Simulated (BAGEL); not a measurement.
# C2H3OP (SMILES O=[PH]1C=C1): HF/3-21G (density fitting with qzvpp-jkfit)

Aim: the vertical ionisation energy of C2H3OP at HF/3-21G (density fitting with qzvpp-jkfit), from 2 runs. 

The calculation is run with BAGEL 1.2.2.

3 further runs of the same task are left out: 2 that didn't finish, 1 set aside as unsound or not needed.

## (1) Starting point

The species is C2H3OP (7 atoms), meant as a singlet with charge 0. SMILES: `O=[PH]1C=C1`. Geometry: relaxed at GFN2-xTB.

Bond lengths: O1–P2 1.461 Å, P2–C3 1.790 Å, P2–C4 1.791 Å, C3–C4 1.342 Å, P2–H5 1.382 Å, C3–H6 1.071 Å, C4–H7 1.071 Å. Some angles: O1–P2–C3 126.4°, O1–P2–C4 126.4°, C3–P2–C4 44.0°, P2–C3–C4 68.0°, P2–C4–C3 68.0°, O1–P2–H5 117.1°, C3–P2–H5 111.4°, C4–P2–H5 111.3°, P2–C3–H6 153.3°, C4–C3–H6 138.3°.

## (2) A single-point energy at HF/3-21G (density fitting with qzvpp-jkfit)

Contents of hf.json:

```json
{ "bagel": [

{
  "title": "molecule",
  "basis": "3-21g",
  "df_basis": "qzvpp-jkfit",
  "angstrom": "true",
  "geometry": [
    { "atom": "O", "xyz": [      -1.161700,       0.322450,      -1.822840 ] },
    { "atom": "P", "xyz": [      -0.729730,      -0.235730,      -0.543910 ] },
    { "atom": "C", "xyz": [       0.173300,       0.625720,       0.739630 ] },
    { "atom": "C", "xyz": [       0.944010,      -0.262220,       0.091840 ] },
    { "atom": "H", "xyz": [      -1.480190,      -1.272140,      -0.022900 ] },
    { "atom": "H", "xyz": [       0.282240,       1.383240,       1.488840 ] },
    { "atom": "H", "xyz": [       1.972060,      -0.561330,       0.069350 ] }
  ]
},

{
  "title": "hf"
},

{
  "title": "print",
  "file": "orbitals.molden",
  "orbitals": "true"
}

]}
```

The run is started by

```bash
$ BAGEL_NUM_THREADS=1 BAGEL hf.json > hf.out
```

Output:

```text
* using 1 threads per process

  ===============================================================
  ===============================================================

  *** Geometry ***

  { "atom" : "O", "xyz" : [     -2.195295,      0.609342,     -3.444668 ] },
  { "atom" : "P", "xyz" : [     -1.378990,     -0.445465,     -1.027841 ] },
  { "atom" : "C", "xyz" : [      0.327490,      1.182439,      1.397698 ] },
  { "atom" : "C", "xyz" : [      1.783920,     -0.495524,      0.173552 ] },
  { "atom" : "H", "xyz" : [     -2.797154,     -2.403996,     -0.043275 ] },
  { "atom" : "H", "xyz" : [      0.533356,      2.613945,      2.813500 ] },
  { "atom" : "H", "xyz" : [      3.726653,     -1.060760,      0.131053 ] },

  Number of auxiliary basis functions:      409

  Since a DF basis is specified, we compute 2- and 3-index integrals:
    o Being stored without compression. Storage requirement is 0.007 GB

  Number of basis functions:       46
  Number of electrons      :       38

    * METHOD: MOLECULE                             0.10

  *** RHF ***

  === Nuclear Repulsion ===
   155.4165825375

      * DIIS with orbital gradients will be used.

  === RHF iteration (3-21g) ===
      0       -490.14099740          0.02821669           0.02
      1       -490.20742416          0.02429520           0.02
      2       -490.31619233          0.00226175           0.02
      3       -490.31759937          0.00074466           0.02
      4       -490.31775126          0.00015250           0.02
      5       -490.31776431          0.00004864           0.02
      6       -490.31776592          0.00001148           0.02
      7       -490.31776603          0.00000481           0.02
      8       -490.31776604          0.00000136           0.02
      9       -490.31776604          0.00000037           0.02
     10       -490.31776604          0.00000014           0.02
     11       -490.31776604          0.00000006           0.02
     12       -490.31776604          0.00000002           0.02
     13       -490.31776604          0.00000001           0.02
    * SCF iteration converged.

    * Permanent dipole moment:
           (   -0.610897,     0.584624,    -1.529826) a.u.

    * METHOD: HF                                   0.39

    * METHOD: PRINT                                0.00

  ===============================================================
```

Run time: 0.66 s. Hardware: 1 thread of Arm Neoverse V2, shared host; peak memory 0.081 GiB.

## (3) The doublet cation at the same level

Contents of input.json:

```json
{ "bagel" : [

{
  "title" : "molecule",
  "basis" : "3-21g",
  "df_basis" : "qzvpp-jkfit",
  "angstrom" : true,
  "geometry" : [
    { "atom" : "O", "xyz" : [      -1.161700,       0.322450,      -1.822840 ] },
    { "atom" : "P", "xyz" : [      -0.729730,      -0.235730,      -0.543910 ] },
    { "atom" : "C", "xyz" : [       0.173300,       0.625720,       0.739630 ] },
    { "atom" : "C", "xyz" : [       0.944010,      -0.262220,       0.091840 ] },
    { "atom" : "H", "xyz" : [      -1.480190,      -1.272140,      -0.022900 ] },
    { "atom" : "H", "xyz" : [       0.282240,       1.383240,       1.488840 ] },
    { "atom" : "H", "xyz" : [       1.972060,      -0.561330,       0.069350 ] }
  ]
},

{ "title" : "uhf", "charge" : 1, "nopen" : 1 },

{ "title" : "print", "file" : "orbitals.molden", "orbitals" : true }

]}
```

The run is started by

```bash
$ BAGEL_NUM_THREADS=1 BAGEL input.json > input.out
```

Output:

```text
* using 1 threads per process

  ===============================================================
  ===============================================================

  *** Geometry ***

  { "atom" : "O", "xyz" : [     -2.195295,      0.609342,     -3.444668 ] },
  { "atom" : "P", "xyz" : [     -1.378990,     -0.445465,     -1.027841 ] },
  { "atom" : "C", "xyz" : [      0.327490,      1.182439,      1.397698 ] },
  { "atom" : "C", "xyz" : [      1.783920,     -0.495524,      0.173552 ] },
  { "atom" : "H", "xyz" : [     -2.797154,     -2.403996,     -0.043275 ] },
  { "atom" : "H", "xyz" : [      0.533356,      2.613945,      2.813500 ] },
  { "atom" : "H", "xyz" : [      3.726653,     -1.060760,      0.131053 ] },

  Number of auxiliary basis functions:      409

  Since a DF basis is specified, we compute 2- and 3-index integrals:
    o Being stored without compression. Storage requirement is 0.007 GB

  Number of basis functions:       46
  Number of electrons      :       38

    * METHOD: MOLECULE                             0.10

  *** Open-shell HF ***

  === Nuclear Repulsion ===
   155.4165825375

      * DIIS with orbital gradients will be used.

  === UHF iteration (3-21g) ===
      0       -489.74247659          0.05713247           0.04
      1       -489.77687278          0.06338579           0.04
      2       -489.81652609          0.05947256           0.04
      3       -489.98602599          0.00485906           0.04
      4       -489.99835491          0.00438307           0.04
      5       -490.01209470          0.00224151           0.04
      6       -490.01513545          0.00081626           0.04
      7       -490.01534003          0.00045600           0.04
      8       -490.01545217          0.00007402           0.04
      9       -490.01550386          0.00005467           0.04
     10       -490.01552212          0.00003367           0.04
     11       -490.01553434          0.00002369           0.04
     12       -490.01553912          0.00000588           0.04
     13       -490.01553913          0.00000335           0.04
     14       -490.01553914          0.00000093           0.04
     15       -490.01553914          0.00000052           0.04
     16       -490.01553914          0.00000042           0.04
     17       -490.01553914          0.00000035           0.04
     18       -490.01553914          0.00000030           0.04
     19       -490.01553914          0.00000024           0.04
     20       -490.01553915          0.00000020           0.04
     21       -490.01553915          0.00000015           0.04
     22       -490.01553915          0.00000011           0.04
     23       -490.01553915          0.00000010           0.04
     24       -490.01553915          0.00000008           0.04
     25       -490.01553915          0.00000007           0.04
     26       -490.01553915          0.00000007           0.04
     27       -490.01553915          0.00000006           0.04
     28       -490.01553915          0.00000006           0.04
     29       -490.01553915          0.00000006           0.04
     30       -490.01553915          0.00000006           0.04
     31       -490.01553915          0.00000006           0.04
     32       -490.01553915          0.00000006           0.04
     33       -490.01553915          0.00000006           0.04
     34       -490.01553915          0.00000006           0.04
     35       -490.01553915          0.00000006           0.04
     36       -490.01553915          0.00000006           0.04
     37       -490.01553915          0.00000006           0.04
     38       -490.01553915          0.00000006           0.04
     39       -490.01553915          0.00000006           0.04
     40       -490.01553915          0.00000006           0.04
     41       -490.01553915          0.00000006           0.04
     42       -490.01553915          0.00000006           0.04
     43       -490.01553915          0.00000006           0.04
     44       -490.01553915          0.00000006           0.04
     45       -490.01553915          0.00000005           0.04
     46       -490.01553915          0.00000005           0.04
     47       -490.01553915          0.00000004           0.04
     48       -490.01553916          0.00000004           0.04
     49       -490.01553916          0.00000003           0.04
     50       -490.01553916          0.00000002           0.05
     51       -490.01553916          0.00000001           0.05
     52       -490.01553916          0.00000001           0.04
     53       -490.01553916          0.00000001           0.04
    * SCF iteration converged.

    * S^2 (UHF) is 0.7977

    * Permanent dipole moment:
           (   -0.420868,     0.387096,    -1.031643) a.u.

    * METHOD: UHF                                  2.42

    * METHOD: PRINT                                0.00

  ===============================================================
```

Run time: 2.7 s. Hardware: 1 thread of Arm Neoverse V2, shared host; peak memory 0.081 GiB.

## (4) What came out

At HF/3-21G (density fitting with qzvpp-jkfit):

| quantity | value |
| --- | --- |
| singlet C2H3OP: total energy | -490.31777 Eh |
| singlet C2H3OP: dipole moment | 4.44 D |
| singlet C2H3OP: HOMO energy | -10.34 eV |
| singlet C2H3OP: LUMO energy | 3.50 eV |
| singlet C2H3OP: HOMO–LUMO gap | 13.83 eV |
| doublet cation: total energy | -490.01554 Eh |
| doublet cation: ⟨S²⟩ | 0.798 |
| vertical ionisation energy (to the doublet cation) | 8.224 eV |

**Reading.** The vertical ionisation energy comes to 8.22 eV (190 kcal/mol). −ε(HOMO) before ionisation, 10.34 eV, is 2.11 eV above this ionisation energy.
